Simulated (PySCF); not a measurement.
One molecule, one basis, several functionals.

Species: 5-methyl-isothiazole, C₄H₅NS.
InChI=1S/C4H5NS/c1-4-2-3-5-6-4/h2-3H,1H3

PySCF, pcSseg-2 basis, density fitting, gas phase, PBE0-D3(BJ)/def2-SVP geometry. One functional is left out:

```json
{"functional": "B97-D", "exact exchange (%)": "0", "HOMO energy (eV)": "-6.34", "LUMO energy (eV)": "-1.70", "dipole moment (D)": "2.955"}
{"functional": "BLYP", "exact exchange (%)": "0", "HOMO energy (eV)": "-6.23", "LUMO energy (eV)": "-1.65", "dipole moment (D)": "2.937"}
{"functional": "BP86", "exact exchange (%)": "0", "HOMO energy (eV)": "-6.49", "LUMO energy (eV)": "-1.86", "dipole moment (D)": "2.965"}
{"functional": "LDA", "exact exchange (%)": "0", "HOMO energy (eV)": "-6.58", "LUMO energy (eV)": "-1.97", "dipole moment (D)": "3.055"}
{"functional": "OPBE", "exact exchange (%)": "0", "HOMO energy (eV)": "-6.40", "LUMO energy (eV)": "-1.71", "dipole moment (D)": "2.912"}
{"functional": "PBE", "exact exchange (%)": "0", "HOMO energy (eV)": "-6.41", "LUMO energy (eV)": "-1.78", "dipole moment (D)": "2.944"}
{"functional": "B97-2", "exact exchange (%)": "21", "HOMO energy (eV)": "-7.21", "LUMO energy (eV)": "-0.96", "dipole moment (D)": "3.038"}
{"functional": "PBE0", "exact exchange (%)": "25", "HOMO energy (eV)": "-7.45", "LUMO energy (eV)": "-0.91", "dipole moment (D)": "3.059"}
{"functional": "mPW1PW91", "exact exchange (%)": "25", "HOMO energy (eV)": "-7.47", "LUMO energy (eV)": "-0.93", "dipole moment (D)": "3.058"}
{"functional": "BHandHLYP", "exact exchange (%)": "50", "HOMO energy (eV)": "-8.32", "LUMO energy (eV)": "0.07", "dipole moment (D)": "3.168"}
```

Question: Predict the row of B3LYP (20 % exact exchange) by straight lines through the other rows, and check it.

Answer: 
```json
{"property": "HOMO energy (eV)", "line": "-7.20", "computed": "-7.23", "computed − line": "-0.03", "B97-2 (21 %), for comparison": "-7.21"}
{"property": "LUMO energy (eV)", "line": "-1.05", "computed": "-1.12", "computed − line": "-0.07", "B97-2 (21 %), for comparison": "-0.96"}
{"property": "dipole moment (D)", "line": "3.041", "computed": "3.038", "computed − line": "-0.003", "B97-2 (21 %), for comparison": "3.038"}
```

Timing: 11 timed runs behind this (inputs of 11 atoms) needed 36 to 73 s of wall time each (median 52 s), on one thread (processor not recorded). Among them: B3LYP/pcSseg-2 NMR shielding, 36 s; mPW1PW91/pcSseg-2 NMR shielding, 37 s; BHandHLYP/pcSseg-2 NMR shielding, 47 s; B97-2/pcSseg-2 NMR shielding, 52 s; OPBE/pcSseg-2 NMR shielding, 54 s; PBE/pcSseg-2 NMR shielding, 73 s. This isn't a like-for-like benchmark.
